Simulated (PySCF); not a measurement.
Gas-phase reaction: i-Si₄H₁₀ + t-C₂H₂Cl₂ = (CH₃)₂SiCl₂ + c-Si₃H₆

Energies from PySCF, thermal terms from the rigid-rotor harmonic-oscillator model, ideal gas at 1 bar. † marks an energy on the PBE0/def2-TZVP geometry and frequencies; other levels use their own. MP2 and CCSD(T) freeze the core. 6-31G* has spherical d functions here. All species are closed-shell singlets. B3LYP is the form with VWN-RPA correlation. c-Si₃H₆: computed as isolated molecules; such fragments, hydroxides, amides, oligomers or adducts are transient or little studied in the gas. MP2 isn't extrapolated to the basis-set limit; its ΔH°(298 K) is -335.8 kJ in def2-SVP and -362.0 kJ in def2-TZVPP. CCSD(T) isn't extrapolated to the basis-set limit. The harmonic model lacks anharmonicity and excited electronic states, which grow with temperature; levels with a mode under 35 cm⁻¹ are left out. Internal rotation in i-Si₄H₁₀, (CH₃)₂SiCl₂ is treated as a harmonic vibration of one conformer, which makes the entropy rough.

```json
[
 {"level": "B3LYP/6-31G*", "ΔE electronic, kJ": "-337", "ΔH°(298 K), kJ": "-313", "ΔS°(298 K), J/K": "-36", "ΔG°(1000 K), kJ": "-275"},
 {"level": "B3LYP/def2-TZVP†", "ΔE electronic, kJ": "-347", "ΔH°(298 K), kJ": "-324", "ΔS°(298 K), J/K": "-32", "ΔG°(1000 K), kJ": "-291"},
 {"level": "CCSD(T)/def2-SVP†", "ΔE electronic, kJ": "-335", "ΔH°(298 K), kJ": "-312", "ΔS°(298 K), J/K": "-32", "ΔG°(1000 K), kJ": "-279"},
 {"level": "M06-2X/def2-TZVP†", "ΔE electronic, kJ": "-380", "ΔH°(298 K), kJ": "-357", "ΔS°(298 K), J/K": "-32", "ΔG°(1000 K), kJ": "-324"},
 {"level": "MP2/def2-SVP†", "ΔE electronic, kJ": "-359", "ΔH°(298 K), kJ": "-336", "ΔS°(298 K), J/K": "-32", "ΔG°(1000 K), kJ": "-303"},
 {"level": "PBE/def2-SVP", "ΔE electronic, kJ": "-345", "ΔH°(298 K), kJ": "-322", "ΔS°(298 K), J/K": "-29", "ΔG°(1000 K), kJ": "-292"},
 {"level": "PBE/def2-TZVP†", "ΔE electronic, kJ": "-356", "ΔH°(298 K), kJ": "-333", "ΔS°(298 K), J/K": "-32", "ΔG°(1000 K), kJ": "-300"},
 {"level": "PBE0/def2-SVP†", "ΔE electronic, kJ": "-369", "ΔH°(298 K), kJ": "-346", "ΔS°(298 K), J/K": "-32", "ΔG°(1000 K), kJ": "-313"},
 {"level": "r2SCAN/def2-TZVP†", "ΔE electronic, kJ": "-382", "ΔH°(298 K), kJ": "-359", "ΔS°(298 K), J/K": "-32", "ΔG°(1000 K), kJ": "-326"}
]
```
ΔH° is lowest at r2SCAN/def2-TZVP† and highest at CCSD(T)/def2-SVP†. No reference value is set beside these.
